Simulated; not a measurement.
in.yaml

```yaml
crystal:
  periodic: [false, false, false]
  atoms:
    - {symbol: Si, position_ang: [0.000000, 0.000000, 0.135733]}
    - {symbol: Mg, position_ang: [0.000000, 0.000000, -2.343467]}
    - {symbol: H, position_ang: [0.000000, 0.000000, 2.207733]}
basis:
  gaussian: {orbitals: def2-mTZVP}
magnetization: {spin_polarized: false, initial_magnetization: 3}
hamiltonian: {xc: r2scan}
correlation: {active_space: {window: {electrons: 5, orbitals: 5}}}
accuracy: high
```

```sh
$ dft run in.yaml --threads 1 --pin off --events-out ev --progress --plain --max-ram 2393MiB
```

Task: One thing in this input was set wrong on purpose, beside settings that are merely unusual. What is the gravest fault, and what does the program do?

Result: Active space on a functional. How the run ends: refused.
```
Error: invalid value for `correlation.active_space`: it starts from restricted Hartree–Fock orbitals; set hamiltonian.xc: hf without magnetization.spin_polarized
```

The run behind this (3 atoms in its input) lasted 0.03 s of wall time on one thread of Intel Xeon at 2.6 GHz. The host was shared, so the time is rough. The program was a development build.
